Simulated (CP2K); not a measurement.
# One shape, several levels: C2H2FOP (SMILES O=[PH]1C=C1F)

We compute a comparison of 3 runs (AM1, GFN2-xTB, GFN1-xTB) of C2H2FOP. 

Program for the calculation: CP2K 2026.2.

3 further runs of the same task are left out: 3 set aside as unsound or not needed.

**1. The molecule**

C2H2FOP: 7 atoms, total charge 0, spin state singlet. SMILES: `O=[PH]1C=C1F`. The coordinates come from a GFN2-xTB relaxation.

Bond lengths: O1–P2 1.456 Å, P2–C3 1.810 Å, P2–C4 1.794 Å, C3–C4 1.340 Å, C4–F5 1.319 Å, P2–H6 1.384 Å, C3–H7 1.071 Å. Some angles: O1–P2–C3 126.6°, O1–P2–C4 126.9°, C3–P2–C4 43.6°, P2–C3–C4 67.6°, P2–C4–C3 68.8°, P2–C4–F5 154.2°, C3–C4–F5 136.6°, O1–P2–H6 116.8°, C3–P2–H6 112.1°, C4–P2–H6 110.6°.

**2. The energy at AM1 (run 1)**

Input file gas.inp:

```
&global
 project_name gas
 run_type ENERGY
 print_level MEDIUM
&end global

&force_eval
 method QS
 &dft
  charge 0
  multiplicity 1
  ! Quickstep
  &qs
   method AM1
   eps_default 1.0E-10
   &se
    &coulomb
     cutoff [angstrom] 50
     rc_range [angstrom] 0
    &end coulomb
    &exchange
     cutoff [angstrom] 50
     rc_range [angstrom] 0
    &end exchange
   &end se
  &end qs
  ! isolated system
  &poisson
   periodic NONE
   poisson_solver ANALYTIC
  &end poisson
  &scf
   scf_guess ATOMIC
   eps_scf 1.0E-06
   max_scf 50
   &ot ON
    minimizer CG
    preconditioner FULL_SINGLE_INVERSE
   &end ot
   &outer_scf
    eps_scf 1.0E-06
    max_scf 8
   &end outer_scf
  &end scf
  &print
   &moments
    periodic F
    reference COM
    max_moment 1
   &end moments
   &mo_cubes
    nlumo 5
    nhomo -1
    write_cube F
   &end mo_cubes
   &hirshfeld OFF
   &end hirshfeld
  &end print
 &end dft
 &subsys
  &cell
   abc [angstrom] 11.4 10.1 11.7
   periodic NONE
  &end cell
  &coord
   O     -1.609440    -1.072040     1.076240
   P     -0.566200    -0.099070     0.785410
   C      0.892490    -0.359640    -0.253690
   C     -0.014440     0.436070    -0.835710
   F     -0.165660     1.020290    -2.009110
   H     -0.365220     0.899450     1.722810
   H      1.828470    -0.825060    -0.485950
  &end coord
  &topology
   &center_coordinates
   &end center_coordinates
  &end topology
 &end subsys
&end force_eval
```

Command:

```bash
$ OMP_NUM_THREADS=1 cp2k.psmp -i gas.inp > gas.out 2>&1
```

Output:

```text
CP2K| version string:                                       CP2K version 2026.2
[...]
 GLOBAL| Method name                                                        CP2K
[...]
 GLOBAL| Run type                                                         ENERGY
[...]
                             - Atoms:                                          7
[...]
                             - Spherical basis functions:                     22
[...]
 Number of electrons:                                                         28
[...]
     1 OT CG       0.80E-01    0.0     0.37399705       -39.5816616575 -3.96E+01
[...]
    13 OT CG       0.20E+00    0.0     0.00000067       -44.5943013716 -5.06E-11
  *** SCF run converged in    13 steps ***
  Core-core repulsion energy [eV]:                           1872.09417743603694
  Core Hamiltonian energy [eV]:                             -1991.85370080366420
  Two-electron integral energy [eV]:                        -2187.42625813784889
  Electronic energy [eV]:                                   -3085.56682987258910
  Total energy [eV]:                                        -1213.47265243655170
  Atomic reference energy [eV]:                              1213.26997107450097
  Heat of formation [kcal/mol]:                                -4.67394361452063
[...]
 SE_DIPOLE| Moment [Debye]         -1.35055794      -1.67983281      -2.03955319
 SE_DIPOLE| Derivative [a.u.]       0.00000000       0.00000000       0.00000000
 *** WARNING in qs_scf_post_se.F:140 :: Printing of MO cube files not ***
 *** implemented for Semi-Empirical method.                           ***
 ENERGY| Total FORCE_EVAL ( QS ) energy [hartree]            -44.594301371562857
[...]
```

It took 0.86 s on 1 thread of Arm Neoverse V1, shared host.

**3. Energy and forces at GFN2-xTB (run 2)**

Input file job.py:

```python
import numpy as np
from ase import Atoms
from ase.calculators.cp2k import CP2K

atoms = Atoms(['O', 'P', 'C', 'C', 'F', 'H', 'H'],
              positions=[(-1.609440, -1.072040, 1.076240),
                         (-0.566200, -0.099070, 0.785410),
                         (0.892490, -0.359640, -0.253690),
                         (-0.014440, 0.436070, -0.835710),
                         (-0.165660, 1.020290, -2.009110),
                         (-0.365220, 0.899450, 1.722810),
                         (1.828470, -0.825060, -0.485950)])
atoms.set_cell([13.4, 12.1, 13.7])
atoms.center()
cp2k_input = """
&FORCE_EVAL
   METHOD Quickstep
   &DFT
      &QS
         METHOD XTB
         EPS_DEFAULT 1.0E-10
         &XTB
            GFN_TYPE TBLITE
            &TBLITE
               METHOD GFN2
            &END TBLITE
            CHECK_ATOMIC_CHARGES F
         &END XTB
      &END QS
      # cluster boundary conditions
      &POISSON
         PERIODIC NONE
         POISSON_SOLVER ANALYTIC
      &END POISSON
      # self-consistent field
      &SCF
         SCF_GUESS ATOMIC
         EPS_SCF 1.0E-07
         MAX_SCF 150
         ADDED_MOS 8
         &DIAGONALIZATION
            ALGORITHM STANDARD
         &END DIAGONALIZATION
         &MIXING
            METHOD DIRECT_P_MIXING
            ALPHA 0.4
         &END MIXING
         &SMEAR ON
            METHOD FERMI_DIRAC
            ELECTRONIC_TEMPERATURE [K] 300
         &END SMEAR
      &END SCF
      # extra output
      &PRINT
         &MOMENTS
            PERIODIC F
            REFERENCE COM
            MAX_MOMENT 1
         &END MOMENTS
         &MO ON
            ENERGIES T
            OCCUPATION_NUMBERS T
            NDIGITS 6
            &EACH
               QS_SCF 0
            &END EACH
            ADD_LAST NUMERIC
         &END MO
         &HIRSHFELD OFF
         &END HIRSHFELD
      &END PRINT
   &END DFT
   &SUBSYS
   &END SUBSYS
&END FORCE_EVAL
"""
cp2k = CP2K(command="cp2k.psmp -s", label="calc", inp=cp2k_input, basis_set=None, basis_set_file=None, potential_file=None, pseudo_potential=None, xc=None, cutoff=None, max_scf=None, charge=None, uks=False,
            force_eval_method=None, print_level="LOW", poisson_solver=None, stress_tensor=False)
atoms.calc = cp2k
e = atoms.get_potential_energy()
f = atoms.get_forces()
print(f"energy = {e:.6f} eV")
print("forces (eV/angstrom):")
for s, v in zip(atoms.get_chemical_symbols(), f):
    print(f"{s:2s} {v[0]:10.5f} {v[1]:10.5f} {v[2]:10.5f}")
```

Command:

```bash
$ OMP_NUM_THREADS=1 python job.py
```

Output:

```text
energy = -450.002957 eV
forces (eV/angstrom):
O     0.00223    0.00496    0.00556
P     0.00416   -0.00967   -0.01688
C    -0.00952    0.00103    0.00054
C     0.00413   -0.00449    0.01270
F    -0.00243    0.00562   -0.00530
H    -0.00073    0.00215    0.00034
H     0.00215    0.00040    0.00304
```

calc.out:

```text
CP2K| version string:                                       CP2K version 2026.2
 CP2K| Input file name                                                  calc.inp

[... 22 lines left out ...]
 *** WARNING in qs_kind_types.F:2330 :: Information provided in the input ***
[... 87 lines left out ...]
  Repulsive potential energy:                                   0.14688698435871
[... 7 lines left out ...]
  Total energy:                                               -16.53730511496041
[... 6 lines left out ...]
 TB_DIPOLE| Derivative [a.u.]       0.00000000       0.00000000       0.00000000
[... 39 lines left out ...]
 -------------------------------------------------------------------------------
```

Wall time 0.86 s (1 thread of Arm Neoverse V1, shared host).

**4. Energy and forces at GFN1-xTB (run 3)**

Input file molecule.xyz:

```xyz
7

O     -1.609440    -1.072040     1.076240
P     -0.566200    -0.099070     0.785410
C      0.892490    -0.359640    -0.253690
C     -0.014440     0.436070    -0.835710
F     -0.165660     1.020290    -2.009110
H     -0.365220     0.899450     1.722810
H      1.828470    -0.825060    -0.485950
```

Input file qs.inp:

```
&GLOBAL
 PROJECT qs
 RUN_TYPE ENERGY_FORCE
 PRINT_LEVEL MEDIUM
&END GLOBAL

&FORCE_EVAL
 METHOD QS
 &DFT
  &QS
   METHOD XTB
   EPS_DEFAULT 1.0E-10
   &XTB
    GFN_TYPE 1
    CHECK_ATOMIC_CHARGES F
   &END XTB
  &END QS
  &POISSON
   PERIODIC NONE
   POISSON_SOLVER ANALYTIC
  &END POISSON
  &SCF
   SCF_GUESS ATOMIC
   EPS_SCF 1.0E-07
   MAX_SCF 80
   ADDED_MOS 8
   &DIAGONALIZATION
    ALGORITHM STANDARD
   &END DIAGONALIZATION
   &MIXING
    METHOD BROYDEN_MIXING
    ALPHA 0.3
    NBUFFER 8
   &END MIXING
   &SMEAR ON
    METHOD FERMI_DIRAC
    ELECTRONIC_TEMPERATURE [K] 300
   &END SMEAR
  &END SCF
  &PRINT
   &MOMENTS
    PERIODIC F
    REFERENCE COM
    MAX_MOMENT 1
   &END MOMENTS
   &MO ON
    ENERGIES T
    OCCUPATION_NUMBERS T
    NDIGITS 6
    &EACH
     QS_SCF 0
    &END EACH
    ADD_LAST NUMERIC
   &END MO
   &HIRSHFELD OFF
   &END HIRSHFELD
  &END PRINT
 &END DFT
 &SUBSYS
  &CELL
   ABC 13.4 12.1 13.7
   PERIODIC NONE
  &END CELL
  &TOPOLOGY
   COORD_FILE_NAME molecule.xyz
   COORD_FILE_FORMAT XYZ
   &CENTER_COORDINATES
   &END CENTER_COORDINATES
  &END TOPOLOGY
 &END SUBSYS
 &PRINT
  &FORCES ON
  &END FORCES
 &END PRINT
&END FORCE_EVAL
```

Command:

```bash
$ OMP_NUM_THREADS=1 cp2k.psmp qs.inp > qs.out
```

Output:

```text
CP2K| version string:                                       CP2K version 2026.2
[...]
 GLOBAL| Method name                                                        CP2K
[...]
 GLOBAL| Run type                                                   ENERGY_FORCE
[...]
                             - Atoms:                                          7
[...]
                             - Spherical basis functions:                     29
[...]
 Number of electrons:                                                         28
[...]
     1 NoMix/Diag. 0.30E+00    0.0     1.50905419       -17.4072318177 -1.74E+01
[...]
    65 Broy./Diag. 0.30E+00    0.0     0.00000003       -17.7375908472  1.29E-08
  *** SCF run converged in    65 steps ***
[...]
  Fermi energy:                                                -0.32458843587522
[...]
 ENERGY| Total FORCE_EVAL ( QS ) energy [hartree]            -17.737590835810217
 FORCES| Atomic forces [hartree/bohr]
 FORCES|   Atom     x               y               z               |f|
 FORCES|      1 -1.21963024E-02 -1.07815897E-02  3.96390681E-03   1.67542540E-02
 FORCES|      2  2.61734862E-02  2.14865201E-02 -1.41790006E-02   3.67119325E-02
 FORCES|      3 -4.44914394E-03 -1.26788435E-03  4.88173723E-03   6.72560561E-03
 FORCES|      4 -1.11989434E-02  1.06904179E-03  4.13206280E-03   1.19847039E-02
 FORCES|      5  2.08503012E-03 -2.21754005E-03  3.48387618E-03   4.62625418E-03
 FORCES|      6 -3.59067279E-03 -6.48391861E-03 -2.19030728E-03   7.72862068E-03
 FORCES|      7  3.17654622E-03 -1.80462918E-03 -9.22750931E-05   3.65453787E-03
 FORCES| Sum     1.41813644E-16  2.46330734E-16  3.55184632E-16
 FORCES| Total atomic force                                       4.54913247E-16
[...]
```

Run time: 0.4 s. Hardware: 1 thread of Arm Neoverse V1, shared host.

**5. All runs side by side**

| run | level | task | SCF convergence threshold | energy (Eh) | dipole moment (D) | wall time |
| --- | --- | --- | --- | --- | --- | --- |
| 1 | AM1 | energy | 1e-06 | -44.594301 | 2.97 | 0.86 s |
| 2 | GFN2-xTB | gradient | 1e-07 | -16.537305 | 2.51 | 0.86 s |
| 3 | GFN1-xTB | gradient | 1e-07 | -17.737591 | 2.99 | 0.4 s |

**6. Summary of results**

| quantity | value |
| --- | --- |
| run 3: total energy | -17.73759 Eh |
| run 3: dipole moment (from atomic charges alone) | 2.99 D |
| run 3: HOMO energy | -12.58 eV |
| run 3: LUMO energy | -7.94 eV |
| run 3: HOMO–LUMO gap | 4.65 eV |
| run 3: dispersion energy | -5.70 kJ/mol |
| run 3: largest force on an atom | 1.888 eV/Å |

**Reading.** The dipole moment (its size) runs from 2.51 D (GFN2-xTB) to 2.99 D (GFN1-xTB). Some of these are taken from atomic charges alone. Force-field and semi-empirical energies have zeros of their own, so their totals don't compare. All runs together took 2.1 s, the longest 0.86 s.
